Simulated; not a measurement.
Input (r2SCANh/def2-TZVPD):

Input:
```yaml
crystal:
  periodic: [false, false, false]
  atoms:
    - {symbol: C, position_ang: [-0.02722303, 0.72895618, -0.47628978]}
    - {symbol: O, position_ang: [0.13852339, -0.00099985, 0.85340177]}
    - {symbol: C, position_ang: [-0.01983785, -0.72728886, -0.47919468]}
    - {symbol: H, position_ang: [0.87973300, 1.27782555, -0.68924446]}
    - {symbol: H, position_ang: [-0.96433607, 1.26587880, -0.54528572]}
    - {symbol: H, position_ang: [-0.95145835, -1.27340898, -0.55035106]}
    - {symbol: H, position_ang: [0.89263413, -1.26607727, -0.69431901]}
    - {symbol: H, position_ang: [-0.68239453, -0.00622326, 1.38489285]}
basis:
  gaussian:
    orbitals: def2-TZVPD
hamiltonian:
  xc: {name: r2SCANh}
total_charge: 1
output: {forces: true}
```

End of the output:

```
integrals: 0.05 GiB planned
787 factors; their error is unknown
mean field: 0.61 GiB planned
mean field evaluation 1: about -4182.3821 eV, gradient 7.2e1 eV
mean field evaluation 2: about -4174.1810 eV, gradient 9.8e1 eV
mean field evaluation 4: about -4192.1242 eV, gradient 5.1e0 eV
mean field evaluation 8: about -4192.1786 eV, gradient 2.6e-2 eV
mean field evaluation 16: about -4192.1426 eV, gradient 5.9e-4 eV
mean field -4192.14264163 eV, -154.0584005435 hartree, gradient 1.6e-5 eV, S^2 0.000000; 0 other end points of the search recorded, 0 dependent functions left out
the calculation of the forces begins
reference -4192.14265153 eV, -154.0584009074 hartree; 12, 12 occupied and 147, 147 virtual orbitals, 787 factors
Total energy: -4192.14265153 eV, -154.0584009074 hartree
Atom 0 at    -0.027223     0.728956    -0.476290 Å, force    -0.013603    -0.149043     0.128010 eV/Å
Atom 1 at     0.138523    -0.001000     0.853402 Å, force    -0.026900     0.000341    -0.239165 eV/Å
Atom 2 at    -0.019838    -0.727289    -0.479195 Å, force    -0.015111     0.148385     0.128604 eV/Å
Atom 3 at     0.879733     1.277826    -0.689244 Å, force     0.004311    -0.029908     0.030790 eV/Å
Atom 4 at    -0.964336     1.265879    -0.545286 Å, force    -0.000781    -0.028064     0.027978 eV/Å
Atom 5 at    -0.951458    -1.273409    -0.550351 Å, force    -0.001065     0.027943     0.028090 eV/Å
Atom 6 at     0.892634    -1.266077    -0.694319 Å, force     0.004008     0.029827     0.030909 eV/Å
Atom 7 at    -0.682395    -0.006223     1.384893 Å, force     0.049140     0.000519    -0.135216 eV/Å
Dipole moment:    -0.314350    -0.001511    -0.041791 e Å
```
